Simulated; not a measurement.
# CH5NOS: ladder of methods at one geometry in Python

How do the methods compare on CH5NOS, in result and in cost? A script is to give a ladder of methods at one geometry; the system is CH5NOS. SMILES: NC(O)S.

All numbers are computed with the Python package of the program. The levels of theory stand in the script.

## 1. The structure

Bond lengths: N1–C2 1.395 Å, C2–O3 1.418 Å, C2–S4 1.757 Å, N1–H5 1.017 Å, N1–H6 1.084 Å, C2–H7 1.121 Å, O3–H8 0.936 Å, S4–H9 1.311 Å. Angles: N1–C2–O3 107.2°, N1–C2–S4 111.2°, N1–C2–H7 107.9°, O3–C2–S4 111.8°, O3–C2–H7 111.0°, S4–C2–H7 107.7°, C2–N1–H5 109.9°, C2–N1–H6 105.5°, H5–N1–H6 101.3°, C2–O3–H8 100.9°, C2–S4–H9 100.1°.

The script holds or builds the structure itself.

## 2. Script

The input, methods_ch5nos.py:

```python
"""One geometry of CH5NOS, method by method."""

from pathlib import Path
import warnings

import dft as az
from ase import Atoms
import numpy as np

warnings.simplefilter("ignore", az.DeckWarning)

atoms = Atoms(["N", "C", "O", "S", "H", "H", "H", "H", "H"], positions=[
    [0.3665, 0.7656, -0.8152],
    [0.2364, -0.2851, 0.0936],
    [-0.5445, -1.289, -0.5343],
    [-0.4905, 0.2609, 1.5973],
    [0.6368, 0.4035, -1.7264],
    [-0.6438, 1.1056, -1.0119],
    [1.2637, -0.6653, 0.3303],
    [-0.9911, -1.6534, 0.2032],
    [0.255, 1.3108, 1.8462],
])
geometry = az.Crystal.molecule_from_ase(atoms)

calc = geometry.calculation().basis(gaussian="cc-pVDZ")

print("functional    E (Ha)        dipole (D)   HOMO (eV)  LUMO (eV)")
for name in ["blyp", "lda", "r2scan", "hse06"]:
    data = calc.functional(name).forces().orbitals().run(threads=1, backend="cpu", runs_dir="runs").report
    lines = Path(data["orbitals_path"]).read_text().splitlines()
    field_of = lambda key: [line.split("=")[1].strip() for line in lines if line.startswith(key)]
    orbitals = [(27.211386 * float(e), s, float(n)) for e, s, n in zip(field_of("Ene="), field_of("Spin="), field_of("Occup="))]
    homo = max(e for e, _, n in orbitals if n > 0.5)
    lumo = min(e for e, _, n in orbitals if n < 0.5)
    dipole = 4.803205 * np.linalg.norm(data["charge_distribution"]["dipole_moment_e_ang"])
    print(f"{name:10s} {data['free_energy_ev'] / 27.211386246:14.6f} {dipole:9.3f} {homo:11.3f} {lumo:10.3f}")
```

## 3. The run

The run is started by

```console
python methods_ch5nos.py
```

Output:

```text
functional    E (Ha)        dipole (D)   HOMO (eV)  LUMO (eV)
blyp          -569.191902     0.147      -5.535     -0.243
lda           -566.519400     0.177      -5.778     -0.512
r2scan        -569.146176     0.220      -6.082      0.016
hse06         -568.921871     0.192      -6.682      0.235
```

It took 14 s on 1 thread of Arm Neoverse V1, shared host; peak memory 0.25 GiB.

## 4. Run by run

The 4 runs, in the order started:

```tsv
run	functional	energy (eV)	SCF cycles	CPU time (s)
1	blyp	-15488.5007	19	2.6
2	lda	-15415.7782	19	1.6
3	r2scan	-15487.2564	17	5.2
4	hse06	-15481.1528	18	3.9
```

Totals hang on method, basis and potentials, so only like runs compare.

The fields below are those of run 1.

## 5. Pictures from the orbitals

Orbitals, density, ELF and potential are computed afterwards from the orbital file.

Frontier orbitals at BLYP/cc-pVDZ, with the share of their density that lies nearest to each atom:

```tsv
orbital	energy (eV)	lies on
HOMO	-5.54	S4 46 %; N1 29 %
LUMO	-0.24	S4 31 %; H8, H9 about 25 % each; O3 6 %
```

ELF in a plane through or near 5 of the atoms.

Values, 10 rows by 14 columns:
```
0.00 0.00 0.00 0.00 0.00 0.00 0.00 0.00 0.00 0.00 0.00 0.00 0.00 0.00
0.00 0.00 0.00 0.00 0.00 0.00 0.00 0.00 0.00 0.00 0.00 0.00 0.00 0.00
0.00 0.00 0.00 0.00 0.01 0.18 0.61 0.27 0.00 0.03 0.07 0.02 0.00 0.00
0.00 0.00 0.00 0.24 0.42 0.58 0.93 0.79 0.03 0.79 0.97 0.76 0.03 0.00
0.00 0.00 0.01 0.80 0.96 0.86 0.45 0.47 0.26 0.84 0.96 0.59 0.03 0.00
0.00 0.00 0.00 0.03 0.04 0.07 0.46 0.35 0.88 0.12 0.79 0.71 0.18 0.00
0.00 0.00 0.00 0.02 0.66 0.88 0.46 0.30 0.11 0.80 0.93 0.81 0.20 0.00
0.00 0.00 0.00 0.01 0.39 0.66 0.69 0.78 0.09 0.11 0.37 0.16 0.00 0.00
0.00 0.00 0.00 0.00 0.00 0.02 0.07 0.15 0.01 0.00 0.00 0.00 0.00 0.00
0.00 0.00 0.00 0.00 0.00 0.00 0.00 0.00 0.00 0.00 0.00 0.00 0.00 0.00
```
The map spans 9.3 Å across and 9.0 Å up, centred on the molecule. Atoms in the plane (x, y in Å): N1 (-0.7, 1.0), C2 (0.0, -0.2), O3 (-0.7, -1.3), H5 (-1.6, 0.8), H9 (2.0, 1.0).

On the surface of density 0.002 e/bohr³ the electrostatic potential runs from -1.31 V near N1 to 1.76 V near H8.

## 6. Results

| quantity | value |
| --- | --- |
| runs compared | 4 |
| HOMO-LUMO gap of the mean field (BLYP/cc-pVDZ) | 5.29 eV |

All 4 runs converged, in 17 to 19 cycles. Notes:
- The geometry is a force-field or estimated start, not a minimum of this method, and the basis set is short of its limit. A lower total doesn't mark the better method: functionals have no common bound, and MP2 and coupled cluster aren't variational.
- Levels such as HOMO and LUMO are orbital energies: with these approximate functionals they aren't the ionisation energy and electron affinity, and their gap isn't the fundamental gap.
- For Al to Cl the sets with a tight d function, cc-pV(X+d)Z, are usual.
- hse06 follows the composition of plane-wave codes, whose totals differ by tens of mHa, up to about 0.1 Ha, from the form usual in Gaussian-basis programs (wpbeh).
